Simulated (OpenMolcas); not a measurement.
# singlet [CH3]+: a chain of runs

We compute the energy (HF/3-21G), then the energy (FCI/3-21G) of singlet [CH3]+. 

The results are computed with OpenMolcas 26.06.

### 1 The system as given

The species is [CH3]+ (4 atoms), typed as a singlet with charge +1. As SMILES of the parent species, `[CH3]`. The coordinates come from a PBE0-D4/def2-TZVP relaxation. That shape belongs to the parent species and isn't relaxed for this state.

Bond lengths: C1–H2 1.080 Å, C1–H3 1.080 Å, C1–H4 1.080 Å. Angles: H2–C1–H3 120.0°, H2–C1–H4 120.0°, H3–C1–H4 120.0°.

### 2 A single-point energy at HF/3-21G (run 1)

Contents of mol.xyz:

```xyz
4

C      0.000000     0.000000     0.000000
H      0.091200     0.901900     0.587200
H     -0.883200    -0.167600    -0.598700
H      0.792000    -0.734300     0.011400
```

Contents of step1.input:

```
* CH3 Hartree-Fock

&GATEWAY
  BASLIB=$CurrDir
  COORD=mol.xyz
  BASIS=3-21G
  GROUP=NoSym

&SEWARD

&SCF
  CHARGE=1
  PRORBITALS=1 1
```

The basis set 3-21G is read from a file made from the Basis Set Exchange's data (not shown).

Started as:

```
export MOLCAS_MEM=1860
pymolcas step1.input > step1.log
```

The program printed:

```text
--- Start Module: gateway ---

                                              &GATEWAY

                       available to each process: 1.9 GB of memory, 1 thread

 Basis Set     1 Label: C.3-21G
 Basis set is read from library:.
 basistype.tbl is not found

 Basis Set     2 Label: H.3-21G
 Basis set is read from library:.
 basistype.tbl is not found

++    Symmetry information:
      ---------------------

                    Character Table for C1

                             E
                    a        1  x, y, xy, Rz, z, xz, Ry, yz, Rx, I
--

++    Basis set information:
      ----------------------

      Basis set label: C.3-21G.........

      Electronic valence basis set:
      ------------------
      Associated Effective Charge   6.000000 au
      Associated Actual Charge      6.000000 au
      Nuclear Model: Point charge

[... 109 lines left out ...]
      Nuclear repulsion energy =    9.66758538
[... 42 lines left out ...]
++ Convergence information
                                   SCF        iterations: Energy and convergence statistics
[... 18 lines left out ...]
       Convergence after  10 Iterations
[... 3 lines left out ...]
 *                                             SCF/KS-DFT Program, Final results                                             *
 *                                                       Final Results                                                       *
[... 43 lines left out ...]
      Total electronic charge=    8.000000

      Total            charge=    1.000000
--

++    Molecular properties:
      ---------------------

      Charge (e):
                      =    1.0000
      Dipole Moment (debye):
      Origin of the operator (angstrom)=    0.0000    0.0000   -0.0000
                   X= -6.8876E-06               Y= -1.7798E-05               Z= -4.4202E-05           Total=  4.8146E-05
      Center of Charge (angstrom)
                     X=   -0.00000143               Y=   -0.00000371               Z=   -0.00001591
      Quadrupole Moment (debye*angstrom):
      Origin of the operator (angstrom)=    0.0000    0.0000   -0.0000
                  XX= -4.5440E+00              XY= -1.8930E-01              XZ=  3.1853E-01              YY= -4.5627E+00
                  YZ=  3.3487E-01              ZZ= -4.9277E+00
      In traceless form (debye*angstrom)
                  XX=  2.0118E-01              XY= -2.8394E-01              XZ=  4.7779E-01              YY=  1.7315E-01
                  YZ=  5.0231E-01              ZZ= -3.7434E-01
--

--- Stop Module: scf /rc=_RC_ALL_IS_WELL_ ---

.##################.
.# Happy landing! #.
.##################.

    Timing: Wall=1.12 User=0.86 System=0.21
```

It took 1.3 s on 1 thread of AMD EPYC 9R45 (Zen 5), shared host; peak memory 0.37 GiB.

### 3 A single-point energy at FCI/3-21G (run 2)

mol.xyz is that of step 2.

Contents of step2.inp:

```
* CH3 full CI
>>> EXPORT MOLCAS_PRINT=2

&GATEWAY
 BasLib=$CurrDir
 Coord=mol.xyz
 Basis=3-21G
 Group=NoSym

&SEWARD

&RASSCF
 FileOrb=$CurrDir/step1.ScfOrb
 Spin=1
 Nactel=6 0 0
 Inactive=1
 Ras2=14
 CIRoot=3 3 1
 OrbListing=Nothing
 OrbAppear=Compact
 CIOnly
```

The basis set 3-21G is read from a file made from the Basis Set Exchange's data (not shown).

Started as:

```
export MOLCAS_MEM=1860
pymolcas step2.inp > step2.log
```

The program printed:

```text
--- Start Module: gateway ---

                                              &GATEWAY

                       available to each process: 1.9 GB of memory, 1 thread

 Basis Set     1 Label: C.3-21G
 Basis set is read from library:.
 basistype.tbl is not found

 Basis Set     2 Label: H.3-21G
 Basis set is read from library:.
 basistype.tbl is not found

++    Symmetry information:
      ---------------------

                    Character Table for C1

                             E
                    a        1  x, y, xy, Rz, z, xz, Ry, yz, Rx, I
--

++    Basis set information:
      ----------------------

      Basis set label: C.3-21G.........

      Electronic valence basis set:
      ------------------
      Associated Effective Charge   6.000000 au
      Associated Actual Charge      6.000000 au
      Nuclear Model: Point charge

[... 193 lines left out ...]
      printout of CI-coefficients larger than  0.05 for root  1
[... 6 lines left out ...]
      energy=     -38.866803
[... 10 lines left out ...]
      conf/sym  11111111111111     Coeff  Weight
[... 20 lines left out ...]
      *                                                    Final results                                                     *
[... 19 lines left out ...]
::    RASSCF root number  1 Total energy:    -39.09389522
[... 31 lines left out ...]
      Dipole Moment (debye):
[... 85 lines left out ...]
      Dipole Moment (debye):
[... 13 lines left out ...]
      Average orbitals are written to the RASORB file
      Natural orbitals for root   1 are written to the RASORB.1 file
      Natural orbitals for root   2 are written to the RASORB.2 file
      Natural orbitals for root   3 are written to the RASORB.3 file
      Spin density orbitals for root   1 are written to the SPDORB.1 file
      Spin density orbitals for root   2 are written to the SPDORB.2 file
      Spin density orbitals for root   3 are written to the SPDORB.3 file

--- Stop Module: rasscf /rc=_RC_ALL_IS_WELL_ ---
           step2.SpdOrb.1 step2.SpdOrb.2 step2.SpdOrb.3 xmldump
--- Module rasscf spent 1 second ---

.##################.
.# Happy landing! #.
.##################.

    Timing: Wall=2.49 User=2.17 System=0.27
```

It took 2.7 s on 1 thread of AMD EPYC 9R45 (Zen 5), shared host; peak memory 0.37 GiB.

The roots found:

| excited state | energy (eV) |
| --- | --- |
| 1 | 6.179 |
| 2 | 6.180 |

### 4 Summary of results

| quantity | value |
| --- | --- |
| run 1, HF/3-21G: total energy | -39.00912 Eh |
| run 1, HF/3-21G: HOMO energy | -26.09 eV |
| run 1, HF/3-21G: LUMO energy | -7.80 eV |
| run 1, HF/3-21G: HOMO–LUMO gap | 18.29 eV |
| run 2, FCI/3-21G: total energy | -39.09390 Eh |
| run 2, FCI/3-21G: lowest excitation energy within this active space | 6.18 eV |

What this shows: Mulliken charges (run 1, HF/3-21G) run from -0.18 on C1 to +0.39 on H2; they depend strongly on the basis. Mulliken charges (run 2, FCI/3-21G) run from -0.12 on C1 to +0.37 on H2; they depend strongly on the basis.
